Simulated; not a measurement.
Input file:

```yaml
crystal:
  periodic: [false, false, false]
  atoms:
    - {symbol: Al, position_ang: [0.000000, 0.000000, 0.000000]}
    - {symbol: O, position_ang: [0.000000, 0.000000, 2.166000]}
basis:
  gaussian: {orbitals: cc-pVDZ}
total_charge: 1
magnetization: {spin_polarized: true, initial_magnetization: 2}
hamiltonian: {xc: {name: revPBE}}
```

```sh
$ dft run in.yaml --threads 1 --pin off --events-out ev --progress --plain --max-ram 4096MiB --backend cpu
```

Log:

```
309 factors; integrals over basis functions are off by at most 7.4e-4 eV
mean field evaluation 1: about -8610.9138 eV, gradient 6.0e1 eV
mean field evaluation 2: about -8412.6274 eV, gradient 1.3e2 eV
mean field evaluation 4: about -8609.4140 eV, gradient 5.7e1 eV
mean field evaluation 8: about -8627.9505 eV, gradient 1.9e1 eV
mean field evaluation 16: about -8630.4250 eV, gradient 8.1e-1 eV
mean field evaluation 32: about -8630.4623 eV, gradient 5.4e-1 eV
mean field evaluation 64: about -8630.2625 eV, gradient 6.3e0 eV
mean field -8630.46750279 eV, -317.1638307866 hartree, gradient 9.3e-6 eV, S^2 2.017796; 7 other end points of the search recorded, 0 dependent functions left out
reference -8630.46753843 eV, -317.1638320965 hartree; 11, 9 occupied and 21, 23 virtual orbitals, 309 factors
Total energy: -8630.46753843 eV, -317.1638320965 hartree
```

Ran on 1 thread of AMD EPYC 7R13, shared host: 1.6 s wall, 0.23 GiB peak host memory.
